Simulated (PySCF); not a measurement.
# EPR parameters of C6H9

Compound: C6H9 (doublet state).
Geometry (GFN2-xTB, Å), atoms numbered from 1 in this order:
```xyz
15
C6H9 angstrom
C      0.3218    1.6832   -0.8335
C      0.2957    0.5902    0.0039
C      1.3991   -0.1340    0.2856
C      2.4407   -0.8346    0.5749
C     -1.0170    0.1336    0.6065
C     -1.7322   -0.8264   -0.3424
H      1.2346    2.0089   -1.2972
H     -0.5726    2.2421   -1.0373
H      3.0851   -0.6052    1.4154
H      2.7453   -1.6944   -0.0101
H     -0.8329   -0.3661    1.5595
H     -1.6480    1.0049    0.7909
H     -1.9241   -0.3418   -1.2973
H     -2.6813   -1.1459    0.0825
H     -1.1188   -1.7066   -0.5234
```

The hyperfine couplings belong to this conformer and change with its torsions.

Identity: `[CH2]C(=C=C)CC` [radical].

Computed with UKS B3LYP, pcH-1 on C H, non-relativistic, mean-field spin-orbit, GIAO in PySCF 2.14.0. The structure is a single GFN2-xTB conformer in the gas phase; no vibrational or solvent corrections. Couplings are sensitive to structure, and on GFN2-xTB geometries they can be far from those on DFT ones. Stability of the SCF solution: not tested. ⟨S²⟩ is 0.776 where a pure state has 0.75.

| Item | Value |
| --- | --- |
| g1, g2, g3 | 2.00217, 2.00222, 2.00281 |
| g_iso | 2.00240 |
| Form of g | close to axial: the two nearest values differ by 8 % of g3 − g1 |
| ⟨S²⟩ | 0.7761 (exact 0.7500) |
| α and β electrons | 23, 22 |

Isotropic coupling and dipolar principal values T1 to T3, in MHz:

```json
{"atom": "C1", "isotope": "13C", "a_iso": "59.5", "T1": "-54.2", "T2": "-52.4", "T3": "106.6", "Mulliken spin population": "0.72"}
{"atom": "C2", "isotope": "13C", "a_iso": "-50.1", "T1": "-27.4", "T2": "11.0", "T3": "16.4", "Mulliken spin population": "-0.25"}
{"atom": "C3", "isotope": "13C", "a_iso": "51.5", "T1": "-53.7", "T2": "-40.9", "T3": "94.7", "Mulliken spin population": "0.60"}
{"atom": "C4", "isotope": "13C", "a_iso": "-40.6", "T1": "-9.6", "T2": "2.2", "T3": "7.4", "Mulliken spin population": "-0.11"}
{"atom": "C5", "isotope": "13C", "a_iso": "6.8", "T1": "-1.4", "T2": "0.0", "T3": "1.3", "Mulliken spin population": "0.01"}
{"atom": "C6", "isotope": "13C", "a_iso": "-11.5", "T1": "-1.4", "T2": "0.4", "T3": "1.0", "Mulliken spin population": "0.00"}
{"atom": "H7", "isotope": "1H", "a_iso": "-42.0", "T1": "-22.9", "T2": "-1.6", "T3": "24.6", "Mulliken spin population": "-0.03"}
{"atom": "H8", "isotope": "1H", "a_iso": "-43.2", "T1": "-26.6", "T2": "-0.1", "T3": "26.7", "Mulliken spin population": "-0.03"}
{"atom": "H9", "isotope": "1H", "a_iso": "113.2", "T1": "-3.2", "T2": "-2.3", "T3": "5.5", "Mulliken spin population": "0.05"}
{"atom": "H10", "isotope": "1H", "a_iso": "113.4", "T1": "-3.2", "T2": "-2.3", "T3": "5.5", "Mulliken spin population": "0.05"}
{"atom": "H11", "isotope": "1H", "a_iso": "-4.6", "T1": "-2.3", "T2": "-1.6", "T3": "3.9", "Mulliken spin population": "0.00"}
{"atom": "H12", "isotope": "1H", "a_iso": "-5.8", "T1": "-2.2", "T2": "-1.5", "T3": "3.7", "Mulliken spin population": "0.00"}
{"atom": "H13", "isotope": "1H", "a_iso": "2.3", "T1": "-2.0", "T2": "-1.2", "T3": "3.3", "Mulliken spin population": "0.00"}
{"atom": "H14", "isotope": "1H", "a_iso": "-2.3", "T1": "-0.9", "T2": "-0.4", "T3": "1.3", "Mulliken spin population": "0.00"}
{"atom": "H15", "isotope": "1H", "a_iso": "2.3", "T1": "-1.8", "T2": "-1.1", "T3": "2.9", "Mulliken spin population": "0.00"}
```

Largest spin populations (Mulliken): C1 (+0.72), C3 (+0.60), C2 (-0.25) and C4 (-0.11). The angles at C1 add up to 360.0°, so it is planar; its axial dipolar tensor and the negative couplings of its protons fit spin in a p orbital normal to that plane.

Under fast tumbling the dipolar parts average out, and these isotropic splittings remain: 1 × 1H (H10, I = 1/2, 2 lines) with 4.04 mT, 1 × 1H (H9, I = 1/2, 2 lines) with 4.04 mT, 1 × 1H (H8, I = 1/2, 2 lines) with 1.54 mT, 1 × 1H (H7, I = 1/2, 2 lines) with 1.50 mT and 2 × 1H (H11/H12, I = 1/2, 3 lines) with 0.18 mT.

Nuclei that the bonding pattern makes equivalent are averaged, as if the motion that swaps them (rotation, inversion, ring flip) were fast. H7 and H8 aren't averaged: C1 is flat or nearly so (angle sum 360°), and its turn about the short C1–C2 bond (1.38 Å) is taken as slow. H9 and H10 aren't averaged: C4 is flat or nearly so (angle sum 360°), and its turn about the short C4–C3 bond (1.29 Å) is taken as slow.

The 13C coupling of C1 (59.5 MHz) shows only in satellite lines or after enrichment, since that isotope makes up about 1.07 % of natural carbon.

Cost: the PySCF run behind this (15 atoms in its input) took 40 s on one thread of Arm Neoverse V1, with a peak memory of 0.94 GiB. The host was shared, so the time is rough.
